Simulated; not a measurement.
A run for the program: R-CCSD(T)/aug-cc-pVDZ on CHN (SMILES C#N) with ghost functions.

Input:
```yaml
crystal:
  periodic: [false, false, false]
  atoms:
    - {symbol: C, position_ang: [-0.26562231, -0.19289123, 3.32684580]}
    - {symbol: N, position_ang: [-0.29742533, 0.20144683, 4.40307887]}
    - {symbol: H, position_ang: [-0.23519837, -0.54737093, 2.31566867]}
basis:
  gaussian:
    orbitals: aug-cc-pVDZ
    ghost_atoms:
      - {symbol: C, position_ang: [-0.08324116, 0.48591725, -0.50535480]}
      - {symbol: F, position_ang: [-0.15483518, -0.67060525, 0.28178622]}
      - {symbol: H, position_ang: [0.83967750, 0.44876088, -1.08227253]}
      - {symbol: H, position_ang: [-0.94935309, 0.50293220, -1.16531418]}
      - {symbol: H, position_ang: [-0.08756066, 1.35383493, 0.15366398]}
magnetization: {spin_polarized: false}
correlation: {method: ccsd_t, electrons: outside_noble_gas}
scf: {lower_state_search: off}
```

Output:

```
WARN dft: RAYON_NUM_THREADS=1 ignored (pool sized by the plan → 1); use --threads N
Functional definition: HF
these checks for a lower state are left out or cut short: stability, starts, cluster_reference, orbital_swaps, neighbouring_geometries, increment
integrals: 0.22 GiB planned
1056 factors; integrals over basis functions are off by at most 1.0e-3 eV
mean field: 0.22 GiB planned
mean field evaluation 1: about -2525.6766 eV, gradient 2.8e1 eV
mean field evaluation 2: about -2525.6794 eV, gradient 2.8e1 eV
mean field evaluation 4: about -2527.5853 eV, gradient 2.6e0 eV
mean field evaluation 8: about -2527.6153 eV, gradient 1.3e-4 eV
mean field -2527.61534676 eV, -92.8881507143 hartree, gradient 1.1e-6 eV, S^2 0.000000; 0 other end points of the search recorded, 0 dependent functions left out
2 core orbitals not correlated
reference -2527.61534676 eV, -92.8881507143 hartree; 5, 5 occupied and 121, 121 virtual orbitals, 1056 factors
second order -7.98201300 eV of doubles, -0.00000000 eV of singles
coupled cluster: 0.65 GiB planned
cycle   1  -7.86517346 eV  change    1.2e-1 eV  update   7.6e-2
cycle   2  -8.14267387 eV  change   -2.8e-1 eV  update   2.4e-2
cycle   3  -8.21157224 eV  change   -6.9e-2 eV  update   1.2e-2
cycle   4  -8.21298477 eV  change   -1.4e-3 eV  update   3.1e-3
cycle   5  -8.21610754 eV  change   -3.1e-3 eV  update   1.2e-3
cycle   6  -8.21647979 eV  change   -3.7e-4 eV  update   2.6e-4
cycle   7  -8.21650952 eV  change   -3.0e-5 eV  update   7.4e-5
cycle   8  -8.21655238 eV  change   -4.3e-5 eV  update   2.1e-5
cycle   9  -8.21656215 eV  change   -9.8e-6 eV  update   6.8e-6
perturbative correction -0.35988391 eV, -0.0132254896 hartree
Total energy: -2536.19179282 eV, -93.2033292935 hartree
Checks for a lower state left out: stability, starts, cluster_reference, orbital_swaps, neighbouring_geometries, increment
```

The run converged.

Cost: about 10 core-seconds (a rough figure).
